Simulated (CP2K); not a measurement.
# CH5BF− (SMILES [BH3-]CF) at PM3

What is the energy difference between two shapes of CH5BF− at PM3? 

The calculation is run with CP2K 2026.2.

1 further run of the same task is left out (it didn't finish).

**1. The system as given**

CH5BF− has 8 atoms, charge -1, and is taken as a singlet. SMILES: `[BH3-]CF`. The shape is that of a GFN2-xTB optimisation.

Bond lengths: B1–C2 1.647 Å, C2–F3 1.416 Å, B1–H4 1.217 Å, B1–H5 1.217 Å, B1–H6 1.226 Å, C2–H7 1.100 Å, C2–H8 1.101 Å. Some angles: B1–C2–F3 115.9°, B1–C2–H7 112.4°, B1–C2–H8 112.5°, F3–C2–H7 103.9°, F3–C2–H8 103.9°, C2–B1–H4 110.7°, C2–B1–H5 110.6°, C2–B1–H6 105.8°, H7–C2–H8 107.3°, H4–B1–H5 110.4°.

**2. Energy and gradient at PM3**

run.py

```python
import numpy as np
from ase import Atoms
from ase.calculators.cp2k import CP2K

atoms = Atoms(['B', 'C', 'F', 'H', 'H', 'H', 'H', 'H'],
              positions=[(-0.551780, 0.539550, -0.373100),
                         (0.485140, -0.493460, 0.382030),
                         (1.540350, -1.002140, -0.412970),
                         (-1.114370, -0.016270, -1.298200),
                         (0.038640, 1.528210, -0.767380),
                         (-1.377000, 0.863650, 0.473950),
                         (0.998440, -0.024140, 1.234850),
                         (-0.019400, -1.395390, 0.760820)])
atoms.set_cell([10.9, 10.9, 10.5])
atoms.center()
template = """
&FORCE_EVAL
  METHOD Quickstep
  &DFT
    CHARGE -1
    MULTIPLICITY 1
    &QS
      METHOD PM3
      EPS_DEFAULT 1.0E-10
      &SE
        &COULOMB
          CUTOFF [angstrom] 50
          RC_RANGE [angstrom] 0
        &END COULOMB
        &EXCHANGE
          CUTOFF [angstrom] 50
          RC_RANGE [angstrom] 0
        &END EXCHANGE
      &END SE
    &END QS
    &POISSON
      PERIODIC NONE
      POISSON_SOLVER ANALYTIC
    &END POISSON
    &SCF
      SCF_GUESS ATOMIC
      EPS_SCF 1.0E-06
      MAX_SCF 80
      &DIAGONALIZATION
        ALGORITHM STANDARD
      &END DIAGONALIZATION
      &MIXING
        METHOD DIRECT_P_MIXING
        ALPHA 0.4
      &END MIXING
    &END SCF
    &PRINT
      &MOMENTS
        PERIODIC F
        REFERENCE COM
        MAX_MOMENT 1
      &END MOMENTS
      &MO ON
        ENERGIES T
        OCCUPATION_NUMBERS T
        NDIGITS 6
        &EACH
          QS_SCF 0
        &END EACH
        ADD_LAST NUMERIC
      &END MO
      &HIRSHFELD OFF
      &END HIRSHFELD
    &END PRINT
  &END DFT
  &SUBSYS
  &END SUBSYS
&END FORCE_EVAL
"""
cp2k = CP2K(command="cp2k.psmp -s", label="job", inp=template, basis_set=None, basis_set_file=None, potential_file=None, pseudo_potential=None, xc=None, cutoff=None, max_scf=None, charge=None, uks=False,
            force_eval_method=None, print_level="LOW", poisson_solver=None, stress_tensor=False)
atoms.calc = cp2k
e = atoms.get_potential_energy()
f = atoms.get_forces()
print(f"energy = {e:.6f} eV")
print("forces (eV/angstrom):")
for s, v in zip(atoms.get_chemical_symbols(), f):
    print(f"{s:2s} {v[0]:10.5f} {v[1]:10.5f} {v[2]:10.5f}")
```

On the command line:

```sh
OMP_NUM_THREADS=1 python run.py
```

Output:

```text
energy = -694.297702 eV
forces (eV/angstrom):
B     0.66987   -0.71462    0.62168
C     1.33863   -0.50780   -1.41324
F    -1.87977    0.98823    1.17839
H     0.15183    0.38291    0.31810
H    -0.38945   -0.34051    0.07029
H     0.25690    0.00339   -0.56596
H    -0.09547    0.06142   -0.11270
H    -0.05253    0.12698   -0.09656
```

job.out, cut to the lines that bear on the results:

```text
CP2K| version string:                                       CP2K version 2026.2
[...]
 GLOBAL| Method name                                                        CP2K
[...]
 GLOBAL| Run type                                                   ENERGY_FORCE
[...]
 *** WARNING in qs_kind_types.F:2264 :: Information provided in the input ***
 *** file regarding BASIS for KIND <B> will be ignored!                   ***
 *** WARNING in qs_kind_types.F:2264 :: Information provided in the input ***
 *** file regarding BASIS for KIND <C> will be ignored!                   ***
 *** WARNING in qs_kind_types.F:2264 :: Information provided in the input ***
 *** file regarding BASIS for KIND <F> will be ignored!                   ***
 *** WARNING in qs_kind_types.F:2264 :: Information provided in the input ***
 *** file regarding BASIS for KIND <H> will be ignored!                   ***
[...]
  *** SCF run converged in    17 steps ***
[...]
 SE_DIPOLE| Moment [Debye]         -3.49397080       3.13402007      -1.54682472
 SE_DIPOLE| Derivative [a.u.]       0.00000000       0.00000000       0.00000000
 ENERGY| Total FORCE_EVAL ( QS ) energy [hartree]            -25.514972179277645
[...]
```

It took 0.89 s on 1 thread of Arm Neoverse V1, shared host.

**3. The distorted shape at the same level**

cp2k_ase.py

```python
import numpy as np
from ase import Atoms
from ase.calculators.cp2k import CP2K

atoms = Atoms(['B', 'C', 'F', 'H', 'H', 'H', 'H', 'H'],
              positions=[(-0.557337, 0.535983, -0.418481),
                         (0.471328, -0.536648, 0.351834),
                         (1.510201, -0.979305, -0.395753),
                         (-1.196407, -0.016395, -1.170697),
                         (-0.013243, 1.667762, -0.852327),
                         (-1.349123, 0.894554, 0.444889),
                         (0.931413, -0.014707, 1.207283),
                         (-0.022594, -1.448914, 0.798398)])
atoms.set_cell([10.9, 11.1, 10.4])
atoms.center()
cp2k_input = """
&FORCE_EVAL
   METHOD QS
   &DFT
      CHARGE -1
      MULTIPLICITY 1
      &QS
         METHOD PM3
         EPS_DEFAULT 1.0E-10
         &SE
            &COULOMB
               CUTOFF [angstrom] 50
               RC_RANGE [angstrom] 0
            &END COULOMB
            &EXCHANGE
               CUTOFF [angstrom] 50
               RC_RANGE [angstrom] 0
            &END EXCHANGE
         &END SE
      &END QS
      &POISSON
         PERIODIC NONE
         POISSON_SOLVER ANALYTIC
      &END POISSON
      &SCF
         SCF_GUESS ATOMIC
         EPS_SCF 1.0E-06
         MAX_SCF 80
         &DIAGONALIZATION
            ALGORITHM STANDARD
         &END DIAGONALIZATION
         &MIXING
            METHOD DIRECT_P_MIXING
            ALPHA 0.4
         &END MIXING
      &END SCF
      &PRINT
         &MOMENTS
            PERIODIC F
            REFERENCE COM
            MAX_MOMENT 1
         &END MOMENTS
         &MO ON
            ENERGIES T
            OCCUPATION_NUMBERS T
            NDIGITS 6
            &EACH
               QS_SCF 0
            &END EACH
            ADD_LAST NUMERIC
         &END MO
         &HIRSHFELD OFF
         &END HIRSHFELD
      &END PRINT
   &END DFT
   &SUBSYS
   &END SUBSYS
&END FORCE_EVAL
"""
calc = CP2K(command="cp2k.psmp -s", label="qs", inp=cp2k_input, basis_set=None, basis_set_file=None, potential_file=None, pseudo_potential=None, xc=None, cutoff=None, max_scf=None, charge=None, uks=False,
            force_eval_method=None, print_level="LOW", poisson_solver=None, stress_tensor=False)
atoms.calc = calc
print("E / eV:", round(atoms.get_potential_energy(), 6))
forces = atoms.get_forces()
print(np.array2string(forces, precision=5, suppress_small=True))
print("largest force / (eV/A): %.4f" % np.linalg.norm(forces, axis=1).max())
```

On the command line:

```sh
OMP_NUM_THREADS=1 python cp2k_ase.py
```

Output:

```text
E / eV: -694.090224
[[ 1.99567  1.30508  2.1544 ]
 [-0.92406  0.63946  0.37263]
 [ 0.20285 -0.19264 -0.36523]
 [-1.03921 -0.68017 -1.42115]
 [-0.68075 -1.71581  0.50546]
 [ 0.25311 -0.05166 -0.56403]
 [-0.02382 -0.01202 -0.08441]
 [ 0.21622  0.70775 -0.59766]]
largest force / (eV/A): 3.2136
```

qs.out, cut to the lines that bear on the results:

```text
CP2K| version string:                                       CP2K version 2026.2
[...]
 GLOBAL| Method name                                                        CP2K
[...]
 GLOBAL| Run type                                                   ENERGY_FORCE
[...]
 *** WARNING in qs_kind_types.F:2264 :: Information provided in the input ***
 *** file regarding BASIS for KIND <B> will be ignored!                   ***
 *** WARNING in qs_kind_types.F:2264 :: Information provided in the input ***
 *** file regarding BASIS for KIND <C> will be ignored!                   ***
 *** WARNING in qs_kind_types.F:2264 :: Information provided in the input ***
 *** file regarding BASIS for KIND <F> will be ignored!                   ***
 *** WARNING in qs_kind_types.F:2264 :: Information provided in the input ***
 *** file regarding BASIS for KIND <H> will be ignored!                   ***
[...]
  *** SCF run converged in    17 steps ***
[...]
 SE_DIPOLE| Moment [Debye]         -3.41279867       3.47908474      -1.52800509
 SE_DIPOLE| Derivative [a.u.]       0.00000000       0.00000000       0.00000000
 ENERGY| Total FORCE_EVAL ( QS ) energy [hartree]            -25.507347517291187
[...]
```

Run time: 0.89 s. Hardware: 1 thread of Arm Neoverse V1, shared host.

**4. What came out**

Level: PM3.

```
                              quantity           value
             first shape: total energy    -25.51497 Eh
              first shape: HOMO energy        -4.24 eV
        first shape: heat of formation  -61.4 kcal/mol
         distorted shape: total energy    -25.50735 Eh
          distorted shape: HOMO energy        -4.05 eV
    distorted shape: heat of formation  -56.6 kcal/mol
energy change with the atoms displaced        0.207 eV
```

In words: With the atoms displaced the energy rises by 0.21 eV (20.0 kJ/mol). The first shape isn't relaxed at this level, so the change isn't measured from a minimum.
